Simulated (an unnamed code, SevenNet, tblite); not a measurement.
**Cohesive energy of zinc-blende CuCl: levels of theory against measurement**

Reference value: 3.1 ± 0.03 eV/atom (worked out here from tabulated enthalpies at 298 K, copied from a table, unchecked, brought to a static lattice with a Debye model, atoms in their spin–orbit ground levels; inputs from the CRC Handbook).

```csv
level (code),value (eV/atom),cell (Å³/atom),error (eV/atom)
GFN1-xTB (tblite),4.32,20.83,+1.22
GFN2-xTB (tblite),4.24,18.57,+1.14
SevenNet-0,2.67,19.83,-0.43
SevenNet-l3i5,2.73,19.68,-0.37
LDA (unnamed code),3.71,17.65,+0.61
PBE (unnamed code),2.88,19.95,-0.22
PBEsol (unnamed code),3.25,18.50,+0.15
B3LYP (VWN-RPA form) (unnamed code),2.62,21.34,-0.48
HSE06 (unnamed code),2.85,20.22,-0.25
PBE0 (unnamed code),2.85,20.15,-0.25
Hartree–Fock (unnamed code),2.10,25.34,-1.00
```

Leaving aside GFN1-xTB (doubt noted below), GFN2-xTB (doubt noted below), SevenNet-0 (doubt noted below), SevenNet-l3i5 (doubt noted below): Once the reference is moved by up to 0.20 eV/atom (a margin picked here for doubts on the reference and the settings) and values within 0.03 eV/atom count as equal, the nearest can be PBEsol (+0.15 eV/atom), PBE (-0.22 eV/atom), HSE06 (-0.25 eV/atom) or PBE0 (-0.25 eV/atom). By the same margin the farthest can be Hartree–Fock (-1.00 eV/atom) or LDA (+0.61 eV/atom).

Free atoms are spin-polarised, in the lowest state found; at levels without +SOC their spin–orbit coupling is left out.  GFN1-xTB, GFN2-xTB: the free atoms are run in the same model without spin. GFN1-xTB, GFN2-xTB: the method was fitted mainly to molecules. GFN1-xTB, GFN2-xTB: the run uses a supercell at the zone centre in place of a k mesh. SevenNet-0, SevenNet-l3i5: free atoms can lie outside what these potentials were trained on. Hartree–Fock: the cell is over a tenth larger than the published one: the level's own overestimate first of all, though another phase or state, or a fault of the published cell, is possible. Each level is taken at its own relaxed cell. Cutoffs and k meshes differ between the levels. The unnamed code's density-functional and Hartree–Fock values are scalar-relativistic unless marked +SOC, with PAW data made under PBE.

Machine-learned potentials (SevenNet-0, SevenNet-l3i5) are trained on DFT data: a solid inside that data is no test of them.

Differences are worked out from the printed values.

The unnamed code is an electronic-structure program.
